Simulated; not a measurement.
CHCl$_{3}$, charge -1, doublet, at the geometry of the source list (a state made from the parent by changing its charge; the spin is typed, not shown lowest) (a gas-phase anion, which may not be bound at this level); WB97X/6-31G*.

The program was given this input:
Input:
```yaml
crystal:
  periodic: [false, false, false]
  atoms:
    - {symbol: Cl, position_ang: [-0.80000000, 1.48110000, -0.43510000]}
    - {symbol: C, position_ang: [0.00290000, 0.00110000, 0.11580000]}
    - {symbol: Cl, position_ang: [-0.90250000, -1.42970000, -0.40560000]}
    - {symbol: Cl, position_ang: [1.66890000, -0.06370000, -0.48340000]}
    - {symbol: H, position_ang: [0.03060000, 0.01120000, 1.20840000]}
basis:
  gaussian:
    orbitals: 6-31G*
hamiltonian:
  xc: {name: wB97X}
total_charge: -1
magnetization: {spin_polarized: true, initial_magnetization: 1}
accuracy: high
```

The log (banner, timings and long lists left out):

```
Functional definition: wB97X
1544 factors; integrals over basis functions are off by at most 3.8e-9 eV
296 factors; integrals over basis functions are off by at most 2.0e-9 eV
mean field evaluation 1: about -38615.5378 eV, gradient 2.0e1 eV
mean field evaluation 2: about -38615.6355 eV, gradient 2.1e1 eV
mean field evaluation 4: about -38617.5337 eV, gradient 5.4e-1 eV
mean field evaluation 8: about -38617.5990 eV, gradient 7.8e-2 eV
mean field evaluation 16: about -38617.5994 eV, gradient 1.2e-4 eV
mean field evaluation 32: about -38616.7123 eV, gradient 6.0e0 eV
mean field -38617.59938346 eV, -1419.1706013930 hartree, gradient 9.1e-8 eV, S^2 0.753141; 4 other end points of the search recorded, 0 dependent functions left out
reference -38617.59938148 eV, -1419.1706013203 hartree; 30, 29 occupied and 44, 45 virtual orbitals, 1544 factors
Total energy: -38617.59938148 eV, -1419.1706013203 hartree
```
